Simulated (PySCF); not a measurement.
These are TPSSh-D3(BJ)/def2-TZVP // B3LYP-D3(BJ)/def2-TZVP (PySCF 2.14.0) values and carry that method's errors. Isolated molecules, 0 K electronic values unless said otherwise. 

Reference species (SMILES): `C1[C@H]2C[C@@H]12` (neutral, multiplicity 1).

```
Property                  Result
----------------------  --------
S1 oscillator strength     0.001
HOMO                    -6.31 eV
```

Changed species: `C(C)C#C`.

Q: What does the change do to the S1 oscillator strength and HOMO?

A: the S1 oscillator strength hardly moves; the HOMO decreases by 0.66 eV, to -6.97 eV.
